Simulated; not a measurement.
# Molecular dynamics of BClFH3

input.yaml

```yaml
crystal:
  periodic: [false, false, false]
  atoms:
    - { symbol: B, position_ang: [0.03723, 0.169305, 0.08402] }
    - { symbol: H, position_ang: [0.036105, -0.192064, 1.347993] }
    - { symbol: F, position_ang: [1.208016, -0.046693, -0.475678] }
    - { symbol: H, position_ang: [-1.0035, -0.067623, -0.43141] }
    - { symbol: Cl, position_ang: [-0.059981, 2.225931, 0.708316] }
    - { symbol: H, position_ang: [0.03293, 0.834444, 1.391461] }
basis:
  gaussian: { orbitals: def2-SVP }
hamiltonian:
  xc: hf
md:
  timestep: 0.5
  n_steps: 200
  ensemble: nve
  temperature: 300.0
  initial_velocities: maxwell_boltzmann
  seed: 8126
```

Command:

```bash
$ dft run input.yaml --threads 1 --pin off --max-ram 2048MiB --backend cpu --events-out ev --progress --plain --runs-dir out
```

It starts at the highest image of a converged band. Of that band: Neighbouring images differ by up to 1.6 eV, so the band resolves the path poorly. A vibrational analysis at the climbing image gives one clearly imaginary mode, 1396i cm⁻¹: a first-order saddle point.

Output, in part (one step line in 4, the closing report, with atoms numbered from 0):

```
md step     0: t =     0.00 fs  T =   300.0 K  F+E_penalty+E_count = -15921.61503012 eV  E_kin = 0.155112 eV  conserved = -15921.45991812 eV  (35 SCF iters)
md step     4: t =     2.00 fs  T =   242.0 K  F+E_penalty+E_count = -15921.58470802 eV  E_kin = 0.125128 eV  conserved = -15921.45957972 eV  (34 SCF iters)
md step     8: t =     4.00 fs  T =   188.7 K  F+E_penalty+E_count = -15921.55692522 eV  E_kin = 0.097545 eV  conserved = -15921.45937973 eV  (34 SCF iters)
md step    12: t =     6.00 fs  T =   229.5 K  F+E_penalty+E_count = -15921.57822049 eV  E_kin = 0.118675 eV  conserved = -15921.45954544 eV  (35 SCF iters)
md step    16: t =     8.00 fs  T =   323.5 K  F+E_penalty+E_count = -15921.62668849 eV  E_kin = 0.167237 eV  conserved = -15921.45945149 eV  (34 SCF iters)
md step    20: t =    10.00 fs  T =   509.9 K  F+E_penalty+E_count = -15921.72335578 eV  E_kin = 0.263653 eV  conserved = -15921.45970249 eV  (54 SCF iters)
md step    24: t =    12.00 fs  T =   850.8 K  F+E_penalty+E_count = -15921.89943205 eV  E_kin = 0.439890 eV  conserved = -15921.45954220 eV  (34 SCF iters)
md step    28: t =    14.00 fs  T =  1311.4 K  F+E_penalty+E_count = -15922.13814708 eV  E_kin = 0.678027 eV  conserved = -15921.46012046 eV  (33 SCF iters)
md step    32: t =    16.00 fs  T =  1763.3 K  F+E_penalty+E_count = -15922.37095697 eV  E_kin = 0.911690 eV  conserved = -15921.45926673 eV  (33 SCF iters)
md step    36: t =    18.00 fs  T =  2361.2 K  F+E_penalty+E_count = -15922.68154429 eV  E_kin = 1.220816 eV  conserved = -15921.46072839 eV  (33 SCF iters)
md step    40: t =    20.00 fs  T =  2820.0 K  F+E_penalty+E_count = -15922.91808527 eV  E_kin = 1.458034 eV  conserved = -15921.46005175 eV  (33 SCF iters)
md step    44: t =    22.00 fs  T =  3226.8 K  F+E_penalty+E_count = -15923.12827370 eV  E_kin = 1.668372 eV  conserved = -15921.45990171 eV  (32 SCF iters)
md step    48: t =    24.00 fs  T =  3589.6 K  F+E_penalty+E_count = -15923.31672944 eV  E_kin = 1.855961 eV  conserved = -15921.46076840 eV  (34 SCF iters)
md step    52: t =    26.00 fs  T =  3680.0 K  F+E_penalty+E_count = -15923.36236880 eV  E_kin = 1.902685 eV  conserved = -15921.45968407 eV  (36 SCF iters)
md step    56: t =    28.00 fs  T =  3672.6 K  F+E_penalty+E_count = -15923.35994261 eV  E_kin = 1.898883 eV  conserved = -15921.46105954 eV  (38 SCF iters)
md step    60: t =    30.00 fs  T =  3453.2 K  F+E_penalty+E_count = -15923.24488038 eV  E_kin = 1.785421 eV  conserved = -15921.45945945 eV  (27 SCF iters)
md step    64: t =    32.00 fs  T =  3364.1 K  F+E_penalty+E_count = -15923.19982449 eV  E_kin = 1.739383 eV  conserved = -15921.46044153 eV  (27 SCF iters)
md step    68: t =    34.00 fs  T =  3340.8 K  F+E_penalty+E_count = -15923.18626387 eV  E_kin = 1.727347 eV  conserved = -15921.45891690 eV  (27 SCF iters)
md step    72: t =    36.00 fs  T =  3557.6 K  F+E_penalty+E_count = -15923.29987951 eV  E_kin = 1.839398 eV  conserved = -15921.46048192 eV  (37 SCF iters)
md step    76: t =    38.00 fs  T =  3705.6 K  F+E_penalty+E_count = -15923.37545980 eV  E_kin = 1.915940 eV  conserved = -15921.45952023 eV  (38 SCF iters)
md step    80: t =    40.00 fs  T =  3998.4 K  F+E_penalty+E_count = -15923.52757766 eV  E_kin = 2.067344 eV  conserved = -15921.46023347 eV  (37 SCF iters)
md step    84: t =    42.00 fs  T =  4267.2 K  F+E_penalty+E_count = -15923.66735228 eV  E_kin = 2.206335 eV  conserved = -15921.46101713 eV  (36 SCF iters)
md step    88: t =    44.00 fs  T =  4250.9 K  F+E_penalty+E_count = -15923.65787969 eV  E_kin = 2.197895 eV  conserved = -15921.45998430 eV  (36 SCF iters)
md step    92: t =    46.00 fs  T =  4112.1 K  F+E_penalty+E_count = -15923.58705305 eV  E_kin = 2.126120 eV  conserved = -15921.46093270 eV  (38 SCF iters)
md step    96: t =    48.00 fs  T =  3688.9 K  F+E_penalty+E_count = -15923.36666438 eV  E_kin = 1.907313 eV  conserved = -15921.45935091 eV  (38 SCF iters)
md step   100: t =    50.00 fs  T =  3285.4 K  F+E_penalty+E_count = -15923.15900490 eV  E_kin = 1.698691 eV  conserved = -15921.46031411 eV  (37 SCF iters)
md step   104: t =    52.00 fs  T =  2988.3 K  F+E_penalty+E_count = -15923.00384978 eV  E_kin = 1.545050 eV  conserved = -15921.45879953 eV  (37 SCF iters)
md step   108: t =    54.00 fs  T =  3096.1 K  F+E_penalty+E_count = -15923.06151340 eV  E_kin = 1.600808 eV  conserved = -15921.46070508 eV  (37 SCF iters)
md step   112: t =    56.00 fs  T =  3209.2 K  F+E_penalty+E_count = -15923.11849976 eV  E_kin = 1.659298 eV  conserved = -15921.45920157 eV  (38 SCF iters)
md step   116: t =    58.00 fs  T =  3499.7 K  F+E_penalty+E_count = -15923.27007720 eV  E_kin = 1.809479 eV  conserved = -15921.46059848 eV  (36 SCF iters)
md step   120: t =    60.00 fs  T =  3609.9 K  F+E_penalty+E_count = -15923.32690138 eV  E_kin = 1.866455 eV  conserved = -15921.46044674 eV  (36 SCF iters)
md step   124: t =    62.00 fs  T =  3555.3 K  F+E_penalty+E_count = -15923.29793588 eV  E_kin = 1.838250 eV  conserved = -15921.45968631 eV  (36 SCF iters)
md step   128: t =    64.00 fs  T =  3635.9 K  F+E_penalty+E_count = -15923.34055447 eV  E_kin = 1.879888 eV  conserved = -15921.46066662 eV  (37 SCF iters)
md step   132: t =    66.00 fs  T =  3670.0 K  F+E_penalty+E_count = -15923.35765817 eV  E_kin = 1.897558 eV  conserved = -15921.46009978 eV  (36 SCF iters)
md step   136: t =    68.00 fs  T =  3648.3 K  F+E_penalty+E_count = -15923.34708579 eV  E_kin = 1.886316 eV  conserved = -15921.46077018 eV  (37 SCF iters)
md step   140: t =    70.00 fs  T =  3492.1 K  F+E_penalty+E_count = -15923.26491572 eV  E_kin = 1.805546 eV  conserved = -15921.45936953 eV  (36 SCF iters)
md step   144: t =    72.00 fs  T =  3402.5 K  F+E_penalty+E_count = -15923.21969849 eV  E_kin = 1.759234 eV  conserved = -15921.46046453 eV  (36 SCF iters)
md step   148: t =    74.00 fs  T =  3376.9 K  F+E_penalty+E_count = -15923.20479490 eV  E_kin = 1.745986 eV  conserved = -15921.45880908 eV  (37 SCF iters)
md step   152: t =    76.00 fs  T =  3792.4 K  F+E_penalty+E_count = -15923.42173339 eV  E_kin = 1.960830 eV  conserved = -15921.46090302 eV  (37 SCF iters)
md step   156: t =    78.00 fs  T =  4098.3 K  F+E_penalty+E_count = -15923.57941927 eV  E_kin = 2.118980 eV  conserved = -15921.46043897 eV  (37 SCF iters)
md step   160: t =    80.00 fs  T =  4199.6 K  F+E_penalty+E_count = -15923.63151493 eV  E_kin = 2.171341 eV  conserved = -15921.46017393 eV  (37 SCF iters)
md step   164: t =    82.00 fs  T =  4160.1 K  F+E_penalty+E_count = -15923.61158778 eV  E_kin = 2.150925 eV  conserved = -15921.46066254 eV  (36 SCF iters)
md step   168: t =    84.00 fs  T =  3874.0 K  F+E_penalty+E_count = -15923.46278768 eV  E_kin = 2.003027 eV  conserved = -15921.45976033 eV  (34 SCF iters)
md step   172: t =    86.00 fs  T =  3580.7 K  F+E_penalty+E_count = -15923.31177616 eV  E_kin = 1.851347 eV  conserved = -15921.46042962 eV  (54 SCF iters)
md step   176: t =    88.00 fs  T =  3346.9 K  F+E_penalty+E_count = -15923.18974521 eV  E_kin = 1.730465 eV  conserved = -15921.45928001 eV  (34 SCF iters)
md step   180: t =    90.00 fs  T =  3324.9 K  F+E_penalty+E_count = -15923.17988452 eV  E_kin = 1.719095 eV  conserved = -15921.46078936 eV  (34 SCF iters)
md step   184: t =    92.00 fs  T =  3222.7 K  F+E_penalty+E_count = -15923.12506378 eV  E_kin = 1.666262 eV  conserved = -15921.45880197 eV  (34 SCF iters)
md step   188: t =    94.00 fs  T =  3328.1 K  F+E_penalty+E_count = -15923.18147011 eV  E_kin = 1.720742 eV  conserved = -15921.46072810 eV  (36 SCF iters)
md step   192: t =    96.00 fs  T =  3297.5 K  F+E_penalty+E_count = -15923.16444001 eV  E_kin = 1.704934 eV  conserved = -15921.45950559 eV  (36 SCF iters)
md step   196: t =    98.00 fs  T =  3380.6 K  F+E_penalty+E_count = -15923.20829233 eV  E_kin = 1.747918 eV  conserved = -15921.46037448 eV  (36 SCF iters)
md step   200: t =   100.00 fs  T =  3457.7 K  F+E_penalty+E_count = -15923.24810473 eV  E_kin = 1.787744 eV  conserved = -15921.46036047 eV  (56 SCF iters)
Total energy: -15923.24810473 eV, -585.1685746835 hartree
Atom 0 at     0.055240     0.838019    -0.471857 Å, force     0.754580    -1.035533     1.052463 eV/Å
Atom 1 at     1.656496    -7.324339     7.466361 Å, force    -0.071773    -0.863668     0.509380 eV/Å
Atom 2 at     1.082880    -0.087170    -0.370007 Å, force    -2.327975     3.046492     0.028503 eV/Å
Atom 3 at    -0.917429     0.515306    -1.135542 Å, force     0.809838     0.380481     0.267251 eV/Å
Atom 4 at    -0.094563     2.444262     0.504923 Å, force     0.763545    -2.391448    -1.348205 eV/Å
Atom 5 at     1.708061    -6.703127     7.099989 Å, force     0.071785     0.863676    -0.509390 eV/Å
Dipole moment:    -0.149200    -0.037280    -0.172566 e Å
```

The run went to its last step. The conserved energy stayed within 0.27 meV per atom of its start (net change -0.074 meV per atom), so the integration is sound. The kinetic energy rose, since the run started high on the potential surface and went downhill. It ends in pieces (BClFH + H2), so much of that is their flight and rotation, not heat. A run of 0.1 ps of so small a system gives no equilibrium averages. The orbitals stay closed-shell, which can raise the energy where a bond breaks towards radicals; this wasn't checked here.

Between its relaxed ends the band would form B1–Cl5, H2–H6 and break B1–H2, Cl5–H6. These pairs go: B1–Cl5 2.15 → 1.89 Å, H2–H6 1.03 → 0.72 Å, B1–H2 1.31 → 11.50 Å, Cl5–H6 1.55 → 11.42 Å. In the last frame they stand as after the step (other bonds may differ from the relaxed reactants and products). It ends as BClFH + H2. Pairs count as bonded within 1.25 times the sum of covalent radii (0.12 Å more for H–H).

Last frame:

```xyz
6
Properties=species:S:1:pos:R:3
B 0.055 0.838 -0.472
H 1.657 -7.324 7.466
F 1.083 -0.087 -0.370
H -0.917 0.515 -1.135
Cl -0.095 2.444 0.505
H 1.708 -6.703 7.100
```

Time of the run: 81 s on 1 thread of Arm Neoverse V2, on a shared host, peak memory 0.098 GiB.
